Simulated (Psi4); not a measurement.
**C2H6B− (SMILES [BH3-]C=C): BHLYP/cc-pVDZ**

What is the vertical ionisation energy of C2H6B− at BHLYP/cc-pVDZ? 

The results are computed with Psi4 1.11.

## 1. The system as given

C2H6B− has 9 atoms, charge -1, and is taken as a singlet. As SMILES, `[BH3-]C=C`. Geometry: relaxed at GFN2-xTB.

Bond lengths: B1–C2 1.621 Å, C2–C3 1.325 Å, B1–H4 1.227 Å, B1–H5 1.230 Å, B1–H6 1.227 Å, C2–H7 1.098 Å, C3–H8 1.083 Å, C3–H9 1.094 Å. Some angles: B1–C2–C3 127.4°, B1–C2–H7 117.5°, C3–C2–H7 115.1°, C2–B1–H4 109.9°, C2–B1–H5 110.3°, C2–B1–H6 110.0°, C2–C3–H8 121.3°, C2–C3–H9 124.5°, H4–B1–H5 108.9°, H4–B1–H6 108.8°.

## 2. Energy and gradient at BHLYP/cc-pVDZ

Contents of input.in:

```
memory 1600 mb

molecule m {
  -1 1
  B     -1.18948811     1.45558044    -1.31445570
  C      1.06068438    -0.22977180    -0.09662170
  C      0.89935846    -1.80929938     1.83936492
  H     -2.86359648     0.07094032    -2.12263487
  H     -0.37106662     2.74673582    -3.06434209
  H     -2.09236146     2.85685016     0.29610119
  H      2.94442007    -0.07307571    -0.95049445
  H     -0.87050234    -2.10957686     2.82389334
  H      2.48257100    -2.90836409     2.58918935
  units au
  symmetry c1
  no_reorient
  no_com
}

set basis cc-pVDZ
set puream true
set e_convergence 1e-09
set d_convergence 1e-08
set scf_type pk
set dft_radial_points 99
set dft_spherical_points 590

result, w = gradient("bhhlyp", return_wfn=True)
```

The run is started by

```sh
$ psi4 -n 1 input.in input.out
```

input.out (excerpt; [...] marks lines left out):

```text
[...]
  Running in c1 symmetry.
[...]
  Nuclear repulsion =   62.573911462100313
[...]
  Multiplicity = 1
[...]
  Nalpha       = 12
  Nbeta        = 12
[...]
    Number of basis functions: 72
[...]
   @RKS iter   1:  -104.30050455473692   -5.75182e-01   8.83294e-03 ADIIS/DIIS
[...]
   @RKS iter  11:  -104.58180362052734   -4.67537e-12   3.76060e-09 DIIS
[...]
    Orbital Energies [Eh]
    ---------------------
    Doubly Occupied:
       1A    -10.382785     2A    -10.372087     3A     -6.786536
       4A     -0.660572     5A     -0.456528     6A     -0.351528
       7A     -0.308536     8A     -0.245765     9A     -0.156318
      10A     -0.133706    11A     -0.114947    12A     -0.081727
[...]
  @RKS Final Energy:  -104.58180362052734
   => Energetics <=
    Nuclear Repulsion Energy =             62.5739114621003125
    One-Electron Energy =                -267.7348637835426075
    Two-Electron Energy =                 109.5814781702561618
    DFT Exchange-Correlation Energy =      -9.0023294693412002
    Empirical Dispersion Energy =           0.0000000000000000
    VV10 Nonlocal Energy =                  0.0000000000000000
    Total Energy =                       -104.5818036205273387
[...]
 Multipole Moments:
 ------------------------------------------------------------------------------------
     Multipole            Electronic (a.u.)      Nuclear  (a.u.)        Total (a.u.)
 ------------------------------------------------------------------------------------
 L = 1.  Multiply by 2.5417464519 to convert [e a0] to [Debye]
 Dipole X            :         -4.1284883            5.0422807            0.9137923
 Dipole Y            :          3.4355287           -4.3730152           -0.9374866
 Dipole Z            :         -2.6621363            3.4558933            0.7937570
 Magnitude           :                                                    1.5309956
[...]
  -Total Gradient:
     Atom            X                  Y                   Z
    ------   -----------------  -----------------  -----------------
       1       -0.004621153287     0.001432703513    -0.000307121484
       2        0.001721608312    -0.007445727050     0.008454413834
       3       -0.006248444978     0.009744418532    -0.009691897270
       4        0.004846560979     0.003165007533     0.002363571861
       5       -0.001263577499    -0.003259049192     0.004121164516
       6        0.002933491179    -0.003831053612    -0.003893532505
       7       -0.002068589259     0.001186176803    -0.000618934693
       8        0.006040506894    -0.000116644039    -0.002039919281
       9       -0.001340076616    -0.000876607684     0.001613041259
[...]
```

It took 19 s on 1 thread of Intel Xeon Platinum 8488C (Sapphire Rapids), shared host; peak memory 0.8 GiB.

## 3. Doublet neutral C2H6B: a single-point energy at UBHLYP/cc-pVDZ

Contents of calc.py:

```python
import psi4

psi4.set_memory(1600000000)
psi4.set_num_threads(1)
psi4.core.set_output_file('output.dat', False)

m = psi4.geometry("""
0 2
B     -0.629450     0.770260    -0.695580
C      0.561290    -0.121590    -0.051130
C      0.475920    -0.957440     0.973350
H     -1.515350     0.037540    -1.123250
H     -0.196360     1.453510    -1.621580
H     -1.107230     1.511780     0.156690
H      1.558120    -0.038670    -0.502980
H     -0.460650    -1.116340     1.494340
H      1.313720    -1.539040     1.370140
symmetry c1
no_reorient
no_com
""")

psi4.set_options({
    'basis': 'cc-pVDZ',
    'reference': 'uks',
    'puream': True,
    'e_convergence': 1e-09,
    'd_convergence': 1e-08,
    'scf_type': 'pk',
    'dft_radial_points': 99,
    'dft_spherical_points': 590,
    'maxiter': 200,
})

e_tot, wfn = psi4.energy("bhhlyp", return_wfn=True)
psi4.oeprop(wfn, "MULLIKEN_CHARGES", "WIBERG_LOWDIN_INDICES", "LOWDIN_CHARGES")
print(f'bhhlyp energy: {e_tot:.10f} Eh')
for k, v in sorted(psi4.core.scalar_variables().items()):
    print(f'{k:45s} {v:18.10f}')
```

The run is started by

```sh
$ python calc.py
```

output.dat (excerpt; [...] marks lines left out):

```text
[...]
  Running in c1 symmetry.
[...]
  Nuclear repulsion =   62.573911424317970
[...]
  Multiplicity = 2
[...]
  Nalpha       = 12
  Nbeta        = 11
[...]
    Number of basis functions: 72
[...]
   @UKS iter   1:  -104.32107477541562   -5.95752e-01   6.13948e-03 ADIIS/DIIS
[...]
   @UKS iter  16:  -104.45809542828322   -4.29168e-12   9.23838e-09 DIIS
[...]
   @S^2 Observed:                7.719191305E-01
[...]
  @UKS Final Energy:  -104.45809542828322
   => Energetics <=
    Nuclear Repulsion Energy =             62.5739114243179699
    One-Electron Energy =                -261.9667620238067229
    Two-Electron Energy =                 103.7780627575982209
    DFT Exchange-Correlation Energy =      -8.8433075863926796
    Empirical Dispersion Energy =           0.0000000000000000
    VV10 Nonlocal Energy =                  0.0000000000000000
    Total Energy =                       -104.4580954282832153
[...]
 Multipole Moments:
 ------------------------------------------------------------------------------------
     Multipole            Electronic (a.u.)      Nuclear  (a.u.)        Total (a.u.)
 ------------------------------------------------------------------------------------
 L = 1.  Multiply by 2.5417464519 to convert [e a0] to [Debye]
 Dipole X            :         -4.3329264            5.0422806            0.7093543
 Dipole Y            :          3.3704524           -4.3730152           -1.0025628
 Dipole Z            :         -2.5340184            3.4558933            0.9218749
 Magnitude           :                                                    1.5356331
[...]
  Mulliken Charges: (a.u.)
   Center  Symbol    Alpha    Beta     Spin     Total
       1     B     2.59664  2.57188  0.02477 -0.16852
       2     C     3.01534  2.96005  0.05529  0.02462
       3     C     3.26191  2.67721  0.58470  0.06088
       4     H     0.59863  0.39699  0.20164  0.00438
       5     H     0.53912  0.54540 -0.00628 -0.08453
       6     H     0.59565  0.40559  0.19006 -0.00124
       7     H     0.47967  0.48455 -0.00488  0.03577
       8     H     0.45533  0.47771 -0.02238  0.06696
       9     H     0.45770  0.48062 -0.02292  0.06168
   Total alpha = 12.00000, Total beta = 11.00000, Total charge = -0.00000
[...]
```

Standard output:

```text
bhhlyp energy: -104.4580954283 Eh
CURRENT ENERGY                                   -104.4580954283
CURRENT REFERENCE ENERGY                         -104.4580954283
DD SOLVATION ENERGY                                 0.0000000000
DFT FUNCTIONAL TOTAL ENERGY                      -104.4580954283
DFT TOTAL ENERGY                                 -104.4580954283
DFT VV10 ENERGY                                     0.0000000000
DFT XC ENERGY                                      -8.8433075864
GRID ELECTRONS ALPHA                               11.9999998654
GRID ELECTRONS BETA                                10.9999998000
GRID ELECTRONS TOTAL                               22.9999996654
NUCLEAR REPULSION ENERGY                           62.5739114243
ONE-ELECTRON ENERGY                              -261.9667620238
PCM POLARIZATION ENERGY                             0.0000000000
PE ENERGY                                           0.0000000000
SCF ITERATION ENERGY                             -104.4580954283
SCF ITERATIONS                                     16.0000000000
SCF TOTAL ENERGY                                 -104.4580954283
TWO-ELECTRON ENERGY                               103.7780627576
XC GRID RADIAL POINTS                              99.0000000000
XC GRID SPHERICAL POINTS                          590.0000000000
XC GRID TOTAL POINTS                           498879.0000000000
```

Run time: 29 s. Hardware: 1 thread of Intel Xeon Platinum 8488C (Sapphire Rapids), shared host; peak memory 0.81 GiB.

## 4. Summary of results

Level: BHLYP/cc-pVDZ.

| quantity | value |
| --- | --- |
| singlet C2H6B−: total energy | -104.58180 Eh |
| singlet C2H6B−: HOMO energy | -2.22 eV |
| singlet C2H6B−: LUMO energy | 7.22 eV |
| singlet C2H6B−: HOMO–LUMO gap (to an unbound level, set by the basis) | 9.44 eV |
| singlet C2H6B−: largest force on an atom | 0.776 eV/Å |
| doublet neutral C2H6B: total energy | -104.45810 Eh |
| doublet neutral C2H6B: dipole moment | 3.90 D |
| doublet neutral C2H6B: HOMO energy (highest over α and β) | -9.02 eV |
| doublet neutral C2H6B: LUMO energy (lowest over α and β) | -4.53 eV |
| doublet neutral C2H6B: ⟨S²⟩ | 0.772 |
| vertical detachment energy (to the doublet neutral) | 3.366 eV |

In words: The vertical ionisation energy comes to 3.37 eV (78 kcal/mol). The largest force (singlet C2H6B−) is 0.78 eV/Å: the shape isn't a stationary point for this species at this level. The negative HOMO energy of the first species, 2.22 eV, lies 1.14 eV below that difference.
